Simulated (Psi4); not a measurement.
# One shape, several levels: C2H7N (dimethylamine)

We compute a comparison of 4 runs (PBE/cc-pVDZ, TPSS/cc-pVDZ, r2SCAN/cc-pVDZ, revPBE/cc-pVDZ) of C2H7N (dimethylamine). 

The results are computed with Psi4 1.11.

### Step 1. Starting point

C2H7N has 10 atoms, charge 0, and is taken as a singlet. SMILES: `CNC`. The start is not the relaxed shape. At this shape the atoms don't form one bonded unit as the SMILES string has it.

Bond lengths: C1–N2 1.445 Å, N2–C3 1.445 Å, C1–H4 1.092 Å, C1–H5 1.094 Å, C1–H6 1.104 Å, N2–H7 1.011 Å, C3–H8 1.094 Å, C3–H9 1.092 Å. Some angles: C1–N2–C3 112.8°, C1–N2–H7 109.8°, C3–N2–H7 109.8°, N2–C1–H4 110.0°, N2–C1–H5 109.4°, N2–C1–H6 114.0°, N2–C3–H8 109.4°, N2–C3–H9 110.0°, H4–C1–H5 107.5°, H4–C1–H6 108.3°. A long contact: C3–H10 1.656 Å.

### Step 2. Energy and forces at PBE/cc-pVDZ (run 1)

File input.json:

```json
{
 "schema_name": "qcschema_input",
 "schema_version": 1,
 "molecule": {
  "schema_name": "qcschema_molecule",
  "schema_version": 2,
  "symbols": ["C", "N", "C", "H", "H", "H", "H", "H", "H", "H"],
  "geometry": [-2.25003454, -0.03122206, -1.19552389, -1.50019121, -1.13047574, 1.18798767, 1.1561968, -1.7531405, 1.27491507, -4.2416169, 0.50394838, -1.12976143, -2.03082631, -1.43358781, -2.69917897, -1.13830866, 1.6464768, -1.74373344, -1.93331644, 0.06250836, 2.61680959, 1.55776361, -3.24772489, -0.09627021, 1.65054916, -2.47463793, 3.14385421, 3.04945105, 0.64949887, 0.61642866],
  "molecular_charge": 0,
  "molecular_multiplicity": 1,
  "fix_symmetry": "c1",
  "fix_com": true,
  "fix_orientation": true
 },
 "driver": "gradient",
 "model": {
  "method": "pbe",
  "basis": "cc-pVDZ"
 },
 "keywords": {
  "puream": true,
  "e_convergence": 1e-09,
  "d_convergence": 1e-08,
  "scf_type": "pk",
  "dft_radial_points": 99,
  "dft_spherical_points": 590
 }
}
```

Command:

```
$ psi4 --qcschema input.json -n 1 --memory 1600MB
```

stdout:

```text
Psi4 1.11 release

gradient() will perform analytic gradient computation.

   => Loading Basis Set <=

    Name: CC-PVDZ
    Role: ORBITAL
    Keyword: BASIS

         ---------------------------------------------------------
                                   SCF
                              RKS Reference
                        1 Threads,   1525 MiB Core
         ---------------------------------------------------------

  ==> Geometry <==

    Molecular point group: c1
    Full point group: C1

    Geometry (in Bohr), charge = 0, multiplicity = 1:

[... 137 lines left out ...]
   @RKS iter   1:  -134.43870639686600   -5.03930e-02   1.19155e-02 ADIIS/DIIS
[... 3 lines left out ...]
   @RKS iter   5:  -134.91659874046445   -1.47587e-02   4.88431e-04 ADIIS/DIIS
[... 3 lines left out ...]
   @RKS iter   9:  -134.91762177006987   -4.65813e-07   8.81889e-07 DIIS
[... 3 lines left out ...]
  Energy and wave function converged.
[... 37 lines left out ...]
    One-Electron Energy =                -344.9498398616074155
[... 3 lines left out ...]
    VV10 Nonlocal Energy =                  0.0000000000000000
[... 17 lines left out ...]
 Dipole Z            :         -9.4004130            9.5004092            0.0999962
[... 60 lines left out ...]
    Exchange Hybrid     =          FALSE
    MP2 Hybrid          =          FALSE

   => Exchange Functionals <=

    1.0000     XC_GGA_X_PBE

   => Correlation Functionals <=

    1.0000     XC_GGA_C_PBE

   => LibXC Density Thresholds  <==

    XC_GGA_C_PBE:  1.00E-12
    XC_GGA_X_PBE:  1.00E-15

   => Molecular Quadrature <=

    Radial Scheme          =       TREUTLER
    Pruning Scheme         =           NONE
    Nuclear Scheme         =       TREUTLER

    Blocking Scheme        =         OCTREE
    BS radius alpha        =              1
    Pruning alpha          =              1
    Radial Points          =             99
    Spherical Points       =            590
    Total Points           =         551918
    Total Blocks           =           3927
    Max Points             =            256
    Max Functions          =             77
    Weights Tolerance      =       1.00E-15

  -Total Gradient:
     Atom            X                  Y                   Z
    ------   -----------------  -----------------  -----------------
       1        0.003210324414     0.001951943467    -0.001148975366
       2       -0.027364612945     0.007462141456     0.006074330709
       3       -0.006087873172    -0.046514288607     0.009133742071
[... 6 lines of this table left out ...]
      10        0.039267573741     0.053201477868    -0.013471300831

	total time  =          5 seconds =       0.08 minutes

    Psi4 run time: 0:00:25.40
```

Wall time 27 s (1 thread of Intel Xeon Platinum 8488C (Sapphire Rapids), shared host); peak memory 0.92 GiB.

### Step 3. A single-point energy at TPSS/cc-pVDZ (run 2)

File calc.py:

```python
import psi4

psi4.set_memory('1600 MB')
psi4.set_num_threads(1)
psi4.set_output_file('run.log', False)

m = psi4.geometry("""
0 1
C
N 1 1.444542
C 2 1.444534 1 112.76565
H 1 1.091842 2 109.98429 3 -176.77548
H 1 1.094215 4 107.54271 2 119.09533
H 1 1.103831 4 108.31268 5 115.70096
H 2 1.011316 3 109.8235 1 -122.83894
H 3 1.094155 2 109.43613 7 171.86239
H 3 1.091937 8 107.53998 2 119.44461
H 3 1.6558 9 108.30854 8 -115.70527
units angstrom
symmetry c1
""")

psi4.set_options({
    'puream': True,
    'e_convergence': 1e-09,
    'd_convergence': 1e-08,
    'scf_type': 'pk',
    'dft_radial_points': 99,
    'dft_spherical_points': 590,
})

energy_value, wavefunction = psi4.energy("tpss/cc-pVDZ", return_wfn=True)
print(f'tpss/cc-pVDZ energy: {energy_value:.10f} Eh')
```

Command:

```
$ python calc.py
```

run.log (excerpt; [...] marks lines left out):

```text
[...]
   @RKS iter   2:  -133.75572133796737    9.45845e-01   1.92960e-02 DIIS/ADIIS
[...]
   @RKS iter  12:  -135.12920149539102   -1.36424e-12   4.64993e-09 DIIS
[...]
  @RKS Final Energy:  -135.12920149539102
   => Energetics <=
    Nuclear Repulsion Energy =             82.9581530217146224
    One-Electron Energy =                -344.9329853590700168
    Two-Electron Energy =                 147.1541314841440737
    DFT Exchange-Correlation Energy =     -20.3085006421796876
    Empirical Dispersion Energy =           0.0000000000000000
    VV10 Nonlocal Energy =                  0.0000000000000000
    Total Energy =                       -135.1292014953910154
[...]
 Multipole Moments:
 ------------------------------------------------------------------------------------
     Multipole            Electronic (a.u.)      Nuclear  (a.u.)        Total (a.u.)
 ------------------------------------------------------------------------------------
 L = 1.  Multiply by 2.5417464519 to convert [e a0] to [Debye]
 Dipole X            :         -0.8996065            0.8718544           -0.0277521
 Dipole Y            :          1.9238479           -1.5277450            0.3961029
 Dipole Z            :          0.9618415           -0.9902705           -0.0284290
 Magnitude           :                                                    0.3980903
[...]
```

On the terminal:

```text
tpss/cc-pVDZ energy: -135.1292014954 Eh
```

It took 48 s on 1 thread of Intel Xeon Platinum 8488C (Sapphire Rapids), shared host; peak memory 1.1 GiB.

Run 3 isn't shown in full; the table further down has it.

### Step 4. The energy at revPBE/cc-pVDZ (run 4)

File run.py:

```python
import psi4

psi4.set_memory('1600 MB')
psi4.set_num_threads(1)
psi4.set_output_file('psi4.out', False)

m = psi4.geometry("""
C     -2.25003454    -0.03122206    -1.19552389
N     -1.50019121    -1.13047574     1.18798767
C      1.15619680    -1.75314050     1.27491507
H     -4.24161690     0.50394838    -1.12976143
H     -2.03082631    -1.43358781    -2.69917897
H     -1.13830866     1.64647680    -1.74373344
H     -1.93331644     0.06250836     2.61680959
H      1.55776361    -3.24772489    -0.09627021
H      1.65054916    -2.47463793     3.14385421
H      3.04945105     0.64949887     0.61642866
units au
symmetry c1
no_reorient
no_com
""")

psi4.set_options({
    'basis': 'cc-pVDZ',
    'reference': 'rks',
    'puream': True,
    'e_convergence': 1e-09,
    'd_convergence': 1e-08,
    'scf_type': 'pk',
    'dft_radial_points': 99,
    'dft_spherical_points': 590,
})

energy_value, wavefunction = psi4.energy('revpbe', return_wfn=True)
psi4.oeprop(wavefunction, 'LOWDIN_CHARGES', 'QUADRUPOLE', 'DIPOLE')
print(f'total energy {energy_value:.8f} hartree = {energy_value * 27.211386:.5f} eV')
```

Command:

```
$ python run.py
```

psi4.out:

```text
Psi4 1.11 release

   => Loading Basis Set <=

    Name: CC-PVDZ
    Role: ORBITAL
    Keyword: BASIS

         ---------------------------------------------------------
                                   SCF
                              RKS Reference
                        1 Threads,   1525 MiB Core
         ---------------------------------------------------------

  ==> Geometry <==

    Molecular point group: c1
    Full point group: C1

    Geometry (in Bohr), charge = 0, multiplicity = 1:

[... 137 lines left out ...]
   @RKS iter   1:  -134.61357944685611   -9.31189e-02   1.15352e-02 DIIS/ADIIS
[... 3 lines left out ...]
   @RKS iter   5:  -135.06282347372033   -1.28223e-02   4.80266e-04 DIIS/ADIIS
[... 3 lines left out ...]
   @RKS iter   9:  -135.06382984386232   -4.61463e-07   8.29434e-07 DIIS
[... 3 lines left out ...]
  Energy and wave function converged.
[... 37 lines left out ...]
    One-Electron Energy =                -344.9263963960449360
[... 3 lines left out ...]
    VV10 Nonlocal Energy =                  0.0000000000000000
[... 17 lines left out ...]
 Dipole Z            :         -9.4019002            9.5004092            0.0985090
[... 15 lines left out ...]
 L = 1.  Multiply by 2.5417464519 to convert [e a0] to [Debye]
 Dipole X            :         19.7683395          -20.1506694           -0.3823299
 Dipole Y            :         22.9421738          -22.9130238            0.0291500
 Dipole Z            :         -9.4019002            9.5004092            0.0985090
 Magnitude           :                                                    0.3958913

 L = 2.  Multiply by 1.3450342976 to convert [e a0^2] to [Debye ang]
 Quadrupole XX       :       -112.3788919           95.7498147          -16.6290772
 Quadrupole XY       :          6.6154587           -8.2531595           -1.6377008
 Quadrupole XZ       :        -26.6894563           26.6269294           -0.0625269
[... 5 lines of this table left out ...]
 Traceless ZZ        :         11.6993845          -10.4661996            1.2331849

 ------------------------------------------------------------------------------------
  Lowdin Charges: (a.u.)
   Center  Symbol    Alpha    Beta     Spin     Total
       1     C     3.02693  3.02693  0.00000 -0.05385
       2     N     3.47673  3.47673  0.00000  0.04653
       3     C     3.03007  3.03007  0.00000 -0.06014
[... 6 lines of this table left out ...]
      10     H     0.53517  0.53517  0.00000 -0.07033

  Total alpha = 13.00000, Total beta = 13.00000, Total charge =  0.00000
```

The script printed:

```text
total energy -135.06382985 hartree = -3675.27401 eV
```

Wall time 22 s (1 thread of Intel Xeon Platinum 8488C (Sapphire Rapids), shared host); peak memory 0.92 GiB.

### Step 5. Overview of the runs

```csv
run,level,task,energy (Eh),dipole moment (D),HOMO energy (eV),LUMO energy (eV),wall time
1,PBE/cc-pVDZ,gradient,-134.917622,0.99,-5.09,-0.41,27 s
2,TPSS/cc-pVDZ,energy,-135.129201,1.01,-5.23,-0.25,48 s
3,r2SCAN/cc-pVDZ,energy,-135.016962,0.96,-5.38,-0.23,44 s
4,revPBE/cc-pVDZ,energy,-135.063830,1.01,-5.08,-0.36,22 s
```

### Step 6. Results

| quantity | value |
| --- | --- |
| run 4: total energy | -135.06383 Eh |
| run 4: dipole moment | 1.01 D |
| run 4: HOMO energy | -5.08 eV |
| run 4: LUMO energy | -0.36 eV |
| run 4: HOMO–LUMO gap | 4.72 eV |

The dipole moment runs from 0.96 D (r2SCAN/cc-pVDZ) to 1.01 D (TPSS/cc-pVDZ). The HOMO–LUMO gap runs from 4.69 eV (PBE/cc-pVDZ) to 5.15 eV (r2SCAN/cc-pVDZ). Totals of different functionals can't be ranked against each other. All runs together took 2.3 min, the longest 48 s.
